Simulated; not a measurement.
**Relative energies of C4H8S isomers**

2 of its isomers, all singlets with charge 0: A = ethyl vinyl sulfide `C=CSCC`; B = tetrahydrothiophene `C1CCSC1`.

Shapes, held fixed at every level: PBE0-D4/def2-TZVP. Flexible molecules stand in one conformer, not always the lowest. Programs: an electronic-structure code.

A:

```xyz
13

C     2.1309    1.8815   -0.7592
C     0.9596    1.3544   -0.4196
S     0.5047   -0.3016   -0.7129
C    -0.8052   -0.5095    0.5183
C    -1.4447   -1.8730    0.3507
H     2.3180    2.9385   -0.6153
H     2.9237    1.2870   -1.1983
H     0.1836    1.9718    0.0263
H    -1.5429    0.2842    0.3746
H    -0.3742   -0.4027    1.5159
H    -2.2373   -2.0106    1.0893
H    -1.8825   -1.9832   -0.6436
H    -0.7132   -2.6719    0.4888
```

B:

```xyz
13

C    -0.3828    0.8192    0.5124
C     0.1182   -0.5740    0.8583
C     1.0703   -0.9750   -0.2570
S     0.3469   -0.3212   -1.7966
C    -0.8400    0.7616   -0.9362
H    -1.1931    1.1437    1.1708
H     0.4355    1.5392    0.6119
H    -0.7254   -1.2704    0.8905
H     0.6135   -0.6065    1.8325
H     2.0598   -0.5371   -0.1087
H     1.1810   -2.0562   -0.3453
H    -0.8416    1.7413   -1.4148
H    -1.8423    0.3353   -1.0178
```

Electronic energies in kJ/mol, without zero-point or thermal terms.

```json
{"level": "HF/def2-SVP", "kind": "Hartree–Fock", "B − A": "-76.8"}
{"level": "HF/def2-TZVPP", "kind": "Hartree–Fock", "B − A": "-69.2"}
{"level": "BHLYP-D4/def2-TZVPP", "kind": "global hybrid", "B − A": "-79.1"}
{"level": "wB97X-V/def2-TZVPP", "kind": "range-separated hybrid", "B − A": "-92.9"}
{"level": "MP2/def2-TZVPP", "kind": "perturbation theory", "B − A": "-92.2"}
{"level": "CCSD(T)/def2-TZVPP", "kind": "coupled cluster or CI", "B − A": "-83.5"}
{"level": "CCSD/def2-TZVPP", "kind": "coupled cluster or CI", "B − A": "-84.7"}
{"level": "CCSD(T)/CBS estimate", "kind": "coupled cluster or CI", "B − A": "-82.6"}
```

The highest level, CCSD(T)/CBS estimate, puts B lowest of these. All levels agree on that. The B − A difference spans -92.9 to -69.2 kJ/mol over the levels. The CBS estimate extrapolates MP2 from def2-TZVPP and def2-QZVPP and adds CCSD(T) − MP2 in the triple-zeta set, cores frozen.

Wall time of the runs with 13 atoms in the input, where recorded: BHLYP-D4/def2-TZVPP single point (2 runs), 3.3 to 3.6 s each; CCSD(T)/def2-SVP single point (2 runs), 6.5 s each; wB97X-V/def2-TZVPP single point (2 runs), 7.5 to 9 s each; PBE0-D4/def2-TZVP vibrational analysis (2 runs), 2.7 to 3.5 min each; CCSD(T)/def2-TZVPP single point (2 runs), 3.1 to 3.8 min each. They ran on 4 threads of AMD EPYC 7R13 or Arm Neoverse V2. Launch command: `dft run in.yaml --threads 4 --pin off --events-out ev --progress --plain --max-ram 10444MiB`. Each time covers all that its run computed. The hosts were shared with other jobs. The program was a development build.
